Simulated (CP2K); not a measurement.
**C2H4ClF (1-chloro-2-fluoroethane), step by step**

Aim: energy and gradient (HSE06/cc-pVDZ), then energy and forces (HSE06/cc-pVDZ), then energy and gradient (HSE06/cc-pVDZ), then energy and gradient (HSE06/cc-pVDZ) of C2H4ClF (1-chloro-2-fluoroethane). 

The results are computed with CP2K 2026.2.

### 1 The molecule

C2H4ClF has 8 atoms, charge 0, and is taken as a singlet. SMILES: `FCCCl`. Geometry: relaxed at GFN2-xTB. This is one conformer, not always the lowest.

Bond lengths: F1–C2 1.368 Å, C2–C3 1.518 Å, C3–Cl4 1.787 Å, C2–H5 1.094 Å, C2–H6 1.097 Å, C3–H7 1.090 Å, C3–H8 1.089 Å. Some angles: F1–C2–C3 110.8°, C2–C3–Cl4 111.4°, F1–C2–H5 107.1°, F1–C2–H6 106.6°, C3–C2–H5 111.8°, C3–C2–H6 110.0°, C2–C3–H7 110.4°, C2–C3–H8 110.1°, Cl4–C3–H7 107.2°, Cl4–C3–H8 107.2°.

### 2 Energy and forces at HSE06/cc-pVDZ (run 1)

calc.inp

```
&FORCE_EVAL
   METHOD QUICKSTEP
   &DFT
      BASIS_SET_FILE_NAME ./cc_pvdz.basis
      POTENTIAL_FILE_NAME POTENTIAL
      &QS
         METHOD GAPW
         EPS_DEFAULT 1.0E-10
      &END QS
      &MGRID
         CUTOFF 280
         REL_CUTOFF 50
         NGRIDS 4
      &END MGRID
      &POISSON
         PERIODIC NONE
         POISSON_SOLVER MULTIPOLE
      &END POISSON
      &SCF
         SCF_GUESS ATOMIC
         EPS_SCF 1.0E-06
         MAX_SCF 30
         &OT
            MINIMIZER DIIS
            PRECONDITIONER FULL_ALL
         &END OT
         &OUTER_SCF
            EPS_SCF 1.0E-06
            MAX_SCF 8
         &END OUTER_SCF
      &END SCF
      &XC
         &XC_FUNCTIONAL
            &HYB_GGA_XC_HSE06
            &END HYB_GGA_XC_HSE06
         &END XC_FUNCTIONAL
         &HF
            FRACTION 0.25
            &SCREENING
               EPS_SCHWARZ 1.0E-09
            &END SCREENING
            &INTERACTION_POTENTIAL
               POTENTIAL_TYPE SHORTRANGE
               OMEGA 0.11
            &END INTERACTION_POTENTIAL
            &MEMORY
               MAX_MEMORY 1050
            &END MEMORY
         &END HF
      &END XC
      &PRINT
         &MOMENTS
            PERIODIC F
            REFERENCE COM
            MAX_MOMENT 1
         &END MOMENTS
         &MO_CUBES
            NLUMO 5
            NHOMO -1
            WRITE_CUBE F
         &END MO_CUBES
         &HIRSHFELD OFF
         &END HIRSHFELD
      &END PRINT
   &END DFT
   &SUBSYS
      &CELL
         ABC 9.6 9.9 9.8
         PERIODIC NONE
      &END CELL
      &COORD
         F      3.493730     5.443005     6.285440
         C      4.636370     5.626995     5.555450
         C      5.084710     4.325305     4.916960
         Cl     4.061100     3.901825     3.514560
         H      4.419870     6.393765     4.805130
         H      5.400910     5.985115     6.255240
         H      5.007850     3.506235     5.631880
         H      6.106270     4.419795     4.552860
      &END COORD
      &KIND F
         BASIS_SET cc-pVDZ
         POTENTIAL ALL
      &END KIND
      &KIND C
         BASIS_SET cc-pVDZ
         POTENTIAL ALL
      &END KIND
      &KIND Cl
         BASIS_SET cc-pVDZ
         POTENTIAL ALL
      &END KIND
      &KIND H
         BASIS_SET cc-pVDZ
         POTENTIAL ALL
      &END KIND
   &END SUBSYS
   &PRINT
      &FORCES ON
      &END FORCES
   &END PRINT
&END FORCE_EVAL

&GLOBAL
   PROJECT_NAME calc
   RUN_TYPE ENERGY_FORCE
   PRINT_LEVEL MEDIUM
&END GLOBAL
```

On the command line:

```
$ OMP_NUM_THREADS=1 cp2k.psmp -i calc.inp > calc.out 2>&1
```

What it wrote:

```text
CP2K| version string:                                       CP2K version 2026.2
[...]
 GLOBAL| Method name                                                        CP2K
[...]
 GLOBAL| Run type                                                   ENERGY_FORCE
[...]
 DFT| Spin restricted Kohn-Sham (RKS) calculation                            RKS
 DFT| Multiplicity                                                             1
[...]
 DFT| Charge                                                                   0
[...]
 FUNCTIONAL| HYB_GGA_XC_HSE06:
[...]
 QS| Method:                                                                GAPW
[...]
 QS| Density cutoff [a.u.]:                                                140.0
[...]
 QS| Relative density cutoff [a.u.]:                                        25.0
[...]
                             - Atoms:                                          8
[...]
                             - Spherical basis functions:                     80
[...]
 Number of electrons:                                                         42
[...]
     1 OT DIIS     0.15E+00    5.1     0.51825814      -581.8965459938 -5.82E+02
[...]
     9 OT DIIS     0.15E+00    0.9     0.00000037      -638.3559821639 -2.95E-10
  *** SCF run converged in     9 steps ***
[...]
  Overlap energy of the core charge distribution:               0.00000340644178
  Self energy of the core charge distribution:               -367.27320515508740
  Core Hamiltonian energy:                                   -282.88203577337555
  Hartree energy:                                              92.00571927655014
  Exchange-correlation energy:                                 -9.91910953229196
  Hartree-Fock Exchange energy:                               -11.71176506704944
[...]
  Dipole moment [Debye]
    X=  0.2382504E+01 Y=  0.6733171E+00 Z=  0.6502035E+00  Total=      2.5597749
[...]
 WARNING : did not converge in ot_eigensolver
 number of iterations          299  exceeded maximum
 current gradient / target gradient   8.0837993272610441E-005  /    1.0000000000000001E-005
[...]
 HOMO - LUMO gap [eV] :    8.619126
[...]
 ENERGY| Total FORCE_EVAL ( QS ) energy [hartree]           -638.355982163728413
[...]
```

Wall time 66 s (1 thread of AMD EPYC 9R45 (Zen 5), shared host); peak memory 0.6 GiB.

### 3 Energy and gradient at HSE06/cc-pVDZ (ri exchange RHO) (run 2)

job.inp

```
&GLOBAL
    PROJECT job
    RUN_TYPE ENERGY_FORCE
    PRINT_LEVEL MEDIUM
&END GLOBAL

&FORCE_EVAL
    METHOD Quickstep
    &DFT
        BASIS_SET_FILE_NAME ./cc_pvdz.basis
        POTENTIAL_FILE_NAME POTENTIAL
        AUTO_BASIS RI_HFX MEDIUM
        &QS
            METHOD GAPW
            EPS_DEFAULT 1.0E-10
        &END QS
        &MGRID
            CUTOFF 280
            REL_CUTOFF 50
            NGRIDS 4
        &END MGRID
        &POISSON
            PERIODIC NONE
            POISSON_SOLVER MULTIPOLE
        &END POISSON
        &SCF
            SCF_GUESS ATOMIC
            EPS_SCF 1.0E-06
            MAX_SCF 30
            &OT
                MINIMIZER DIIS
                PRECONDITIONER FULL_ALL
            &END OT
            &OUTER_SCF
                EPS_SCF 1.0E-06
                MAX_SCF 8
            &END OUTER_SCF
        &END SCF
        &XC
            &XC_FUNCTIONAL
                &HYB_GGA_XC_HSE06
                &END HYB_GGA_XC_HSE06
            &END XC_FUNCTIONAL
            &HF
                FRACTION 0.25
                &SCREENING
                    EPS_SCHWARZ 1.0E-09
                &END SCREENING
                &INTERACTION_POTENTIAL
                    POTENTIAL_TYPE SHORTRANGE
                    OMEGA 0.11
                &END INTERACTION_POTENTIAL
                &MEMORY
                    MAX_MEMORY 1050
                &END MEMORY
                &RI
                    RI_FLAVOR RHO
                &END RI
            &END HF
        &END XC
        &PRINT
            &MOMENTS
                PERIODIC F
                REFERENCE COM
                MAX_MOMENT 1
            &END MOMENTS
            &MO_CUBES
                NLUMO 5
                NHOMO -1
                WRITE_CUBE F
            &END MO_CUBES
            &HIRSHFELD OFF
            &END HIRSHFELD
        &END PRINT
    &END DFT
    &SUBSYS
        &CELL
            ABC 9.6 9.9 9.8
            PERIODIC NONE
        &END CELL
        &COORD
            F      3.493730     5.443005     6.285440
            C      4.636370     5.626995     5.555450
            C      5.084710     4.325305     4.916960
            Cl     4.061100     3.901825     3.514560
            H      4.419870     6.393765     4.805130
            H      5.400910     5.985115     6.255240
            H      5.007850     3.506235     5.631880
            H      6.106270     4.419795     4.552860
        &END COORD
        &KIND F
            BASIS_SET cc-pVDZ
            POTENTIAL ALL
        &END KIND
        &KIND C
            BASIS_SET cc-pVDZ
            POTENTIAL ALL
        &END KIND
        &KIND Cl
            BASIS_SET cc-pVDZ
            POTENTIAL ALL
        &END KIND
        &KIND H
            BASIS_SET cc-pVDZ
            POTENTIAL ALL
        &END KIND
    &END SUBSYS
    &PRINT
        &FORCES ON
        &END FORCES
    &END PRINT
&END FORCE_EVAL
```

On the command line:

```
$ OMP_NUM_THREADS=1 cp2k.psmp -i job.inp > job.out 2>&1
```

What it wrote:

```text
CP2K| version string:                                       CP2K version 2026.2
[...]
 GLOBAL| Method name                                                        CP2K
[...]
 GLOBAL| Run type                                                   ENERGY_FORCE
[...]
 DFT| Spin restricted Kohn-Sham (RKS) calculation                            RKS
 DFT| Multiplicity                                                             1
[...]
 DFT| Charge                                                                   0
[...]
 FUNCTIONAL| HYB_GGA_XC_HSE06:
[...]
 QS| Method:                                                                GAPW
[...]
 QS| Density cutoff [a.u.]:                                                140.0
[...]
 QS| Relative density cutoff [a.u.]:                                        25.0
[...]
                             - Atoms:                                          8
[...]
                             - Spherical basis functions:                     80
[...]
 Number of electrons:                                                         42
[...]
     1 OT DIIS     0.15E+00    1.4     0.51825956      -581.8924897552 -5.82E+02
[...]
     9 OT DIIS     0.15E+00    1.0     0.00000036      -638.3526111530  1.11E-10
  *** SCF run converged in     9 steps ***
[...]
  Overlap energy of the core charge distribution:               0.00000340644178
  Self energy of the core charge distribution:               -367.27320515508740
  Core Hamiltonian energy:                                   -282.89403155656140
  Hartree energy:                                              92.01471843809477
  Exchange-correlation energy:                                 -9.91714343705653
  Hartree-Fock Exchange energy:                               -11.70772812351485
[...]
  Dipole moment [Debye]
    X=  0.2388938E+01 Y=  0.6767077E+00 Z=  0.6572045E+00  Total=      2.5684386
[...]
 WARNING : did not converge in ot_eigensolver
 number of iterations          299  exceeded maximum
 current gradient / target gradient   8.0089970899351108E-005  /    1.0000000000000001E-005
[...]
 HOMO - LUMO gap [eV] :    8.619096
[...]
 ENERGY| Total FORCE_EVAL ( QS ) energy [hartree]           -638.352611152888699
[...]
```

It took 46 s on 1 thread of AMD EPYC 9R45 (Zen 5), shared host; peak memory 1.1 GiB.

Run 3 isn't shown in full; the table further down has it.

### 4 Energy and gradient at HSE06/cc-pVDZ (admm exchange PBEX, admm type ADMMS) (run 4)

molecule.inp

```
&GLOBAL
  PROJECT molecule
  RUN_TYPE ENERGY_FORCE
  PRINT_LEVEL MEDIUM
&END

&FORCE_EVAL
  METHOD Quickstep
  &DFT
    BASIS_SET_FILE_NAME ./cc_pvdz.basis
    BASIS_SET_FILE_NAME BASIS_ADMM_ae
    POTENTIAL_FILE_NAME POTENTIAL
    &QS
      METHOD GAPW
      EPS_DEFAULT 1.0E-10
    &END
    &MGRID
      CUTOFF 280
      REL_CUTOFF 50
      NGRIDS 4
    &END
    &POISSON
      PERIODIC NONE
      POISSON_SOLVER MULTIPOLE
    &END
    &SCF
      SCF_GUESS ATOMIC
      EPS_SCF 1.0E-06
      MAX_SCF 30
      &OT
        MINIMIZER DIIS
        PRECONDITIONER FULL_ALL
      &END
      &OUTER_SCF
        EPS_SCF 1.0E-06
        MAX_SCF 8
      &END
    &END
    &XC
      &XC_FUNCTIONAL
        &HYB_GGA_XC_HSE06
        &END
      &END
      &HF
        FRACTION 0.25
        &SCREENING
          EPS_SCHWARZ 1.0E-09
        &END
        &INTERACTION_POTENTIAL
          POTENTIAL_TYPE SHORTRANGE
          OMEGA 0.11
        &END
        &MEMORY
          MAX_MEMORY 1050
        &END
      &END
    &END
    &AUXILIARY_DENSITY_MATRIX_METHOD
      ADMM_TYPE ADMMS
      EXCH_CORRECTION_FUNC PBEX
    &END
    &PRINT
      &MOMENTS
        PERIODIC F
        REFERENCE COM
        MAX_MOMENT 1
      &END
      &MO_CUBES
        NLUMO 5
        NHOMO -1
        WRITE_CUBE F
      &END
      &HIRSHFELD OFF
      &END
    &END
  &END
  &SUBSYS
    &CELL
      ABC 9.6 9.9 9.8
      PERIODIC NONE
    &END
    &COORD
      F      3.493730     5.443005     6.285440
      C      4.636370     5.626995     5.555450
      C      5.084710     4.325305     4.916960
      Cl     4.061100     3.901825     3.514560
      H      4.419870     6.393765     4.805130
      H      5.400910     5.985115     6.255240
      H      5.007850     3.506235     5.631880
      H      6.106270     4.419795     4.552860
    &END
    &KIND F
      BASIS_SET ORB cc-pVDZ
      BASIS_SET AUX_FIT admm-2
      POTENTIAL ALL
    &END
    &KIND C
      BASIS_SET ORB cc-pVDZ
      BASIS_SET AUX_FIT admm-2
      POTENTIAL ALL
    &END
    &KIND Cl
      BASIS_SET ORB cc-pVDZ
      BASIS_SET AUX_FIT admm-2
      POTENTIAL ALL
    &END
    &KIND H
      BASIS_SET ORB cc-pVDZ
      BASIS_SET AUX_FIT admm-2
      POTENTIAL ALL
    &END
  &END
  &PRINT
    &FORCES ON
    &END
  &END
&END
```

On the command line:

```
$ OMP_NUM_THREADS=1 cp2k.psmp molecule.inp > molecule.out
```

What it wrote:

```text
CP2K| version string:                                       CP2K version 2026.2
[...]
 GLOBAL| Method name                                                        CP2K
[...]
 GLOBAL| Run type                                                   ENERGY_FORCE
[...]
 DFT| Spin restricted Kohn-Sham (RKS) calculation                            RKS
 DFT| Multiplicity                                                             1
[...]
 DFT| Charge                                                                   0
[...]
 FUNCTIONAL| HYB_GGA_XC_HSE06:
[...]
 QS| Method:                                                                GAPW
[...]
 QS| Density cutoff [a.u.]:                                                140.0
[...]
 QS| Relative density cutoff [a.u.]:                                        25.0
[...]
                             - Atoms:                                          8
[...]
                             - Spherical basis functions:                     80
[...]
 Number of electrons:                                                         42
[...]
     1 OT DIIS     0.15E+00    3.7     0.51825015      -581.8917499934 -5.82E+02
[...]
     9 OT DIIS     0.15E+00    1.3     0.00000034      -638.3494764381 -4.16E-11
  *** SCF run converged in     9 steps ***
[...]
  Overlap energy of the core charge distribution:               0.00000340644178
  Self energy of the core charge distribution:               -367.27320515508740
  Core Hamiltonian energy:                                   -282.87637214507004
  Hartree energy:                                              91.99787895356341
  Exchange-correlation energy:                                 -9.89581981063482
  Hartree-Fock Exchange energy:                               -11.70909583727685
[...]
  Dipole moment [Debye]
    X=  0.2374083E+01 Y=  0.6728503E+00 Z=  0.6532289E+00  Total=      2.5525876
[...]
 WARNING : did not converge in ot_eigensolver
 number of iterations          299  exceeded maximum
 current gradient / target gradient   6.3828023105362783E-005  /    1.0000000000000001E-005
[...]
 HOMO - LUMO gap [eV] :    8.614975
[...]
 ENERGY| Total FORCE_EVAL ( QS ) energy [hartree]           -638.349476438366082
[...]
```

Run time: 73 s. Hardware: 1 thread of AMD EPYC 9R45 (Zen 5), shared host; peak memory 0.67 GiB.

### 5 Overview of the runs

| run | level | ri exchange | admm basis | energy (Eh) | dipole moment (D) | HOMO energy (eV) | LUMO energy (eV) | wall time |
| --- | --- | --- | --- | --- | --- | --- | --- | --- |
| 1 | HSE06/cc-pVDZ | – | – | -638.355982 | 2.56 | -8.05 | 0.57 | 66 s |
| 2 | HSE06/cc-pVDZ (ri exchange RHO) | RHO | – | -638.352611 | 2.57 | -8.06 | 0.56 | 46 s |
| 3 | HSE06/cc-pVDZ (admm exchange PBEX, admm type ADMM2) | – | admm-1 | -638.333829 | 2.55 | -7.92 | 0.58 | 54 s |
| 4 | HSE06/cc-pVDZ (admm exchange PBEX, admm type ADMMS) | – | admm-2 | -638.349476 | 2.55 | -8.05 | 0.57 | 73 s |

### 6 What came out

| quantity | value |
| --- | --- |
| run 4, HSE06/cc-pVDZ: total energy | -638.34948 Eh |
| run 4, HSE06/cc-pVDZ: dipole moment | 2.55 D |
| run 4, HSE06/cc-pVDZ: HOMO energy | -8.05 eV |
| run 4, HSE06/cc-pVDZ: LUMO energy | 0.57 eV |
| run 4, HSE06/cc-pVDZ: HOMO–LUMO gap | 8.61 eV |
| run 4, HSE06/cc-pVDZ: largest force on an atom | 0.759 eV/Å |

What this shows: Over the runs the total energy spans 0.603 eV. All runs together took 4 min, the longest 73 s.
